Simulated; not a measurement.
**BH3S: rigid scan of one bond length in Python**

Aim: a rigid scan of one bond length, for BH3S, run from a script.

All numbers are computed with an electronic-structure code, driven from Python. Level of theory: r2SCAN0/def2-SVP.

## Step 1: Starting point

Bond lengths: B1–S2 1.903 Å, B1–H3 1.233 Å, B1–H4 1.147 Å, S2–H5 1.398 Å. Angles: B1–S2–H5 91.1°, S2–B1–H3 116.0°, S2–B1–H4 119.0°, H3–B1–H4 124.9°.

No structure file is read: the coordinates are typed or built in the script.

## Step 2: Script

File run_scan.py:

```python
'''Stretching a bond of BH3S, the rest held rigid.'''

import dft as az
from ase import Atoms
import matplotlib.pyplot as plt
import numpy as np

atoms = Atoms(['B', 'S', 'H', 'H', 'H'], positions=[
    [-0.3326, -0.5167, -0.0146],
    [0.325, 1.1182, -0.7334],
    [-1.3393, -0.4304, 0.6924],
    [0.1757, -1.5003, -0.3161],
    [1.2211, 1.2555, 0.3304],
])
system = az.Crystal.molecule_from_ase(atoms)

symbols = [site.symbol for site in system.cartesian_sites]
start = np.array([site.position_ang for site in system.cartesian_sites])
axis = (start[1] - start[0]) / np.linalg.norm(start[1] - start[0])
moving = [1, 4]
lengths, energies = [1.675, 1.751, 1.827, 1.903, 1.979, 2.055, 2.132, 2.246], []
for length in lengths:
    xyz = start.copy()
    xyz[moving] += (length - np.linalg.norm(start[1] - start[0])) * axis
    point = az.Crystal.molecule()
    for symbol, place in zip(symbols, xyz):
        point = point.atom(symbol, place.tolist())
    calc = (
        point.calculation()
        .basis(gaussian='def2-SVP')  # atom-centred Gaussian functions
        .functional('r2scan0')
    )
    r = calc.run(threads=1).report
    energies.append(r['free_energy_ev'])
    print(f'r = {length:6.3f} A  E = {energies[-1]:.5f} eV  <S^2> = {abs(r["mean_field"]["state"]["spin_squared"]):.3f}')

# quartic fit about the minimum
fit = np.polynomial.Polynomial.fit(lengths, np.array(energies) - min(energies), 4).convert()
roots = [r.real for r in fit.deriv().roots() if abs(r.imag) < 1e-9 and fit.deriv(2)(r.real) > 0]
r_e = min(roots, key=lambda r: abs(r - lengths[int(np.argmin(energies))]))
print(f'minimum of the fit at {r_e:.4f} A, force constant {fit.deriv(2)(r_e):.2f} eV/A^2')
plt.figure(figsize=(4.5, 3))
plt.plot(lengths, np.array(energies) - min(energies), 'o-')
plt.xlabel('bond length (A)')
plt.ylabel('E - E(min) (eV)')
plt.tight_layout()
plt.savefig('scan.png', dpi=100)
```

## Step 3: The input behind the calls

The package turns the script's settings into the engine's input (first run):

```yaml
crystal:
  periodic: [false, false, false]
  atoms:
    - { symbol: B, position_ang: [-0.3326, -0.5167, -0.0146] }
    - { symbol: S, position_ang: [0.2461644414352337, 0.9222020457762524, -0.6472275555104106] }
    - { symbol: H, position_ang: [-1.3393, -0.4304, 0.6924] }
    - { symbol: H, position_ang: [0.1757, -1.5003, -0.3161] }
    - { symbol: H, position_ang: [1.1422644414352336, 1.0595020457762523, 0.4165724444895895] }
basis:
  gaussian:
    orbitals: def2-SVP
hamiltonian:
  xc: r2scan0
```

## Step 4: The run

Launch:

```bash
$ python run_scan.py
```

Log:

```text
r =  1.675 A  E = -11554.00982 eV  <S^2> = 0.000
r =  1.751 A  E = -11554.30734 eV  <S^2> = 0.000
r =  1.827 A  E = -11554.42703 eV  <S^2> = 0.000
r =  1.903 A  E = -11554.41974 eV  <S^2> = 0.000
r =  1.979 A  E = -11554.32277 eV  <S^2> = 0.000
r =  2.055 A  E = -11554.16351 eV  <S^2> = 0.000
r =  2.132 A  E = -11553.95917 eV  <S^2> = 0.000
r =  2.246 A  E = -11553.60854 eV  <S^2> = 0.000
minimum of the fit at 1.8588 A, force constant 19.23 eV/A^2
```

Wall time 11 s (1 thread of Arm Neoverse V1, shared host); peak memory 0.2 GiB.

## Step 5: Inputs of later runs

The engine's inputs for some of the other runs:

Run 2, against run 1:

```diff
@@ -5 +5 @@
-    - { symbol: S, position_ang: [0.2461644414352337, 0.9222020457762524, -0.6472275555104106] }
+    - { symbol: S, position_ang: [0.2724247981809517, 0.9874895415846077, -0.6759318505664053] }
@@ -8 +8 @@
-    - { symbol: H, position_ang: [1.1422644414352336, 1.0595020457762523, 0.4165724444895895] }
+    - { symbol: H, position_ang: [1.1685247981809517, 1.1247895415846076, 0.3878681494335948] }
```

Run 3, against run 1:

```diff
@@ -5 +5 @@
-    - { symbol: S, position_ang: [0.2461644414352337, 0.9222020457762524, -0.6472275555104106] }
+    - { symbol: S, position_ang: [0.2986851549266698, 1.052777037392963, -0.7046361456224001] }
@@ -8 +8 @@
-    - { symbol: H, position_ang: [1.1422644414352336, 1.0595020457762523, 0.4165724444895895] }
+    - { symbol: H, position_ang: [1.19478515492667, 1.190077037392963, 0.3591638543776] }
```

Run 7, against run 1:

```diff
@@ -5 +5 @@
-    - { symbol: S, position_ang: [0.2461644414352337, 0.9222020457762524, -0.6472275555104106] }
+    - { symbol: S, position_ang: [0.4040721129193542, 1.3147860666238629, -0.8198310139392211] }
@@ -8 +8 @@
-    - { symbol: H, position_ang: [1.1422644414352336, 1.0595020457762523, 0.4165724444895895] }
+    - { symbol: H, position_ang: [1.3001721129193542, 1.4520860666238629, 0.24396898606077894] }
```

## Step 6: What each run gave

One row for each of the 8 runs:

```tsv
run	distance (Å)	energy from run 3 (eV)	SCF cycles	CPU time (s)
1	1.68	0.4172	12	1.2
2	1.75	0.1197	12	1.2
3	1.83	0.0000	12	1.2
4	1.90	0.0073	12	1.3
5	1.98	0.1043	13	1.2
6	2.06	0.2635	12	1.3
7	2.13	0.4679	12	1.2
8	2.25	0.8185	13	1.3
```

## Step 7: Summary of results

```
                        quantity     value
bond length at the fit's minimum  1.8588 Å
                   runs compared         8
                 range of energy  0.818 eV
      lowest point, distance (Å)      1.83
```

The curve has its lowest point inside the range, at 1.83. The ends stand 0.417 and 0.818 eV above it. The distance scanned is the script's pair 0, 1. Reading the output:
- The rest of the molecule is held rigid at a force-field or estimated start geometry, and the basis set is modest; single-reference methods fail as a bond breaks.
- The orbitals are restricted, so S² is zero by construction.
